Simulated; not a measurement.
We consider rock-salt SrSe, described by RPBE (plane waves, PAW).

Run with plane-wave cutoff 520 eV, 10×10×10 k mesh, Fermi–Dirac smearing 0.01 eV, scalar-relativistic PAW data made under PBE.

The cell is scaled about its equilibrium volume:

```
V (Å³/atom)  P (GPa)  direct gap at Γ (eV)  smallest gap on the k mesh (eV)
-----------  -------  --------------------  -------------------------------
30.557          2.58                 3.170                            2.332
31.207          1.62                 3.074                            2.377
31.858          0.76                 2.983                            2.417
32.508         -0.02                 2.896                            2.455
33.158         -0.71                 2.812                            2.489
33.808         -1.34                 2.732                            2.521
34.458         -1.91                 2.656                            2.550
```

The fundamental gap (2.45 eV at the equilibrium volume, with added k points) lies elsewhere than Γ–Γ.

Spin–orbit coupling is not included.
